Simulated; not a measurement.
Species: germanium atom, Ge, charge 0, multiplicity 3.

Basis-set convergence of Hartree-Fock and CCSD(T) correlation energies (hartree) with the program. Valence correlation only, unless marked. UHF or UKS for open shells. Spin-orbit coupling is left out. Frozen are the shells of the preceding noble gas and the d and f shells that filled before the atom's block. Non-relativistic.

```json
[
 {"basis": "def2-SVP", "functions": "32", "E(HF)": "-2075.05805", "E(corr, CCSD(T))": "-0.05776"},
 {"basis": "def2-TZVPP", "functions": "48", "E(HF)": "-2075.32100", "E(corr, CCSD(T))": "-0.06659"},
 {"basis": "def2-QZVPP", "functions": "89", "E(HF)": "-2075.36298", "E(corr, CCSD(T))": "-0.06920"}
]
```

Extrapolating the two largest sets (X = 3 and 4) as X^-3: E(corr) = (64·(-0.06920) - 27·(-0.06659))/37 = -0.0711 Eh, an estimate of the basis-set limit. The largest set recovers 97.3 % of it, the smallest 81.2 %.
